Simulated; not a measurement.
Molecule: thiooxirane, C2H4S (charge 0, singlet). SMILES: C1CS1
Geometry: optimised at B3LYP-D3(BJ)/def2-TZVP.

Property: vertical triplet-singlet gap (E(triplet) - E(singlet); each state is the SCF solution reached for its spin), in kcal/mol. Frozen core in correlated methods unless marked; unrestricted references for open shells; no spin-orbit coupling. Non-relativistic. 

```
level                   program  vertical triplet-singlet gap (kcal/mol)
----------------------  -------  ---------------------------------------
RI-HF/aug-cc-pV(T+d)Z   unnamed                                     96.1
B3LYP/def2-TZVPD        unnamed                                    100.4
BHLYP/def2-TZVPD        unnamed                                    101.5
CAM-B3LYP/def2-TZVPD    unnamed                                    101.5
B2PLYP/def2-TZVPD       unnamed                                    103.5
RI-MP2/aug-cc-pV(T+d)Z  unnamed                                    109.8
```
